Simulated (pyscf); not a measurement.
## Atom transfer: `[NH]` [triplet] + `[F][SiH2][O][SiH3]` → `[NH][F]` [doublet] + `[SiH2][O][SiH3]` [doublet]

Gas phase, triplet surface, charge 0. Bonds broken: F2–Si3. Bonds formed: N1–F2. Structures and frequencies: ωB97X-D3(BJ)/def2-SVP in PySCF.

Transition state (Å):

```xyz
11

N      1.0378     0.3642     0.1079
F      1.1723     0.4012     1.5460
Si    -0.1842    -0.3391    -1.5782
O     -1.5982    -0.0075    -0.7701
Si    -2.1511     0.0196     0.7977
H      1.9231     0.8110    -0.1876
H      0.2116    -1.7719    -1.3988
H     -0.4796    -0.0832    -3.0293
H     -1.7592     1.2933     1.4647
H     -1.5963    -1.1334     1.5643
H     -3.6360    -0.0754     0.7659
```

One imaginary mode, 723i cm⁻¹; descent along it reached the two sides named.

```csv
bond,change,reactant side (Å),saddle,product side
F2–Si3,breaks,1.644,3.5,4.3
N1–F2,forms,2.475,1.445,1.342
```

Electronic energies relative to the separated reactants (kcal/mol):

| level | barrier | reaction energy |
|---|---|---|
| ωB97X-D3(BJ)/def2-TZVP | 83.3 | +81.3 |
| PBE/def2-TZVP | 63.4 | +69.4 |
| r²SCAN/def2-TZVP | 73.3 | +78.8 |
| B3LYP-D3(BJ)/def2-TZVP | 78.2 | +79.9 |
| PBE0-D3(BJ)/def2-TZVP | 76.3 | +77.9 |
| M06-2X/def2-TZVP | 88.2 | +85.7 |
| ωB97M-D3(BJ)/def2-TZVP | 86.4 | +84.6 |
| HF/def2-TZVP | 122.1 | +104.3 |

With ωB97M-D3(BJ)/def2-TZVP energies and thermal terms (ideal gas, 1 atm, RRHO with modes under 100 cm⁻¹ raised to 100, one conformer, R ln 2 for rigid chiral ones), in kcal/mol:

| T (K) | ΔH‡ | ΔG‡ | ΔH | ΔG |
|---|---|---|---|---|
| 298 | 87.0 | 96.1 | +84.9 | +82.3 |
| 600 | 87.2 | 105.3 | +84.4 | +79.8 |
| 900 | 87.4 | 114.4 | +84.0 | +77.5 |
| 1200 | 87.7 | 123.3 | +83.6 | +75.4 |

At B3LYP-D3(BJ), PBE0-D3(BJ) the saddle lies under the separated products, which points to a path from their complex (located at ωB97X-D3(BJ) alone), and parting the products costs more than the saddle. At PBE, r²SCAN this geometry lies under the product side: in single points on another level's saddle the reverse barrier vanishes, and the forward threshold there is about the reaction energy. •HN–F + •H₂Si–O–SiH₃ also meet on a surface of lower spin, which isn't treated here. One saddle was located; it need not be the lowest between these sides. The angle at the transferred F is 21°: a side-on saddle, likely not the lowest.
